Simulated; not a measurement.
# Reading a saddle point

A first-order saddle point of SiH5ClO, closed shell, PBE0-D4/def2-TZVP, with one imaginary mode of 1327i cm⁻¹:

| atom | x (Å) | y (Å) | z (Å) |
| --- | --- | --- | --- |
| Si1 | -0.4621 | -0.2757 | -0.2659 |
| H2 | 1.0975 | -0.0267 | -0.9310 |
| H3 | -0.4297 | -1.7126 | -0.6106 |
| H4 | -1.6173 | -0.0931 | 0.6601 |
| Cl5 | -1.1614 | 0.9670 | -1.7845 |
| H6 | 1.2990 | 0.2089 | 0.1290 |
| O7 | 0.7234 | 0.0864 | 1.1167 |
| H8 | 0.5506 | 0.8458 | 1.6863 |

Program: an electronic-structure code. Basis: def2-TZVPP and def2-QZVPP. Cores are frozen in the correlated methods. Extrapolation: Hartree–Fock as exp(−7.88 √X), correlation as X^−2.97.

(1) Which contacts change along the imaginary mode, and what lies on either side? (Judge from chemistry; the calculation decides.)

(2) Which side is lower, and how far does the saddle lie above each? (An estimate is asked for; the value comes from the calculation.)

The T1 diagnostic stays at or below 0.011.

## Answers

(1) Computed: The step is SiH₃Cl ([SiH3][Cl]) + H₂O → SiH₃ClO ([OH][SiH2][Cl]) + H₂, with the molecules in contact on both sides. Shortening one way: Si1–O7, H2–H6; lengthening the same way: Si1–H2, H6–O7.
```
  pair  one side (Å)  saddle (Å)  other side (Å)
Si1–O7          2.73        1.86            1.63
 H2–H6          2.98        1.10            0.75
Si1–H2          1.48        1.71            4.41
 H6–O7          0.96        1.15            2.64
```

(2) Computed: The side with Si1–O7, H2–H6 short is lower by 0.715 eV; the saddle lies 2.512 eV above it and 1.797 eV above the other (CCSD(T) at an estimated basis limit (MP2 extrapolated from triple and quadruple zeta, plus CCSD(T) − MP2 in triple zeta); electronic energies).

Labels in which every atom is bracketed show which atoms are joined, not bond orders.

For scale, one of the runs: CCSD(T)/def2-TZVPP, 185 basis functions, launched by `dft run in.yaml --threads 2 --pin off --events-out ev --progress --plain --max-ram 4352MiB`. Hardware: 2 CPU threads of an Arm Neoverse V1, shared host. Wall time 39 s; peak host memory 1.8 GiB.
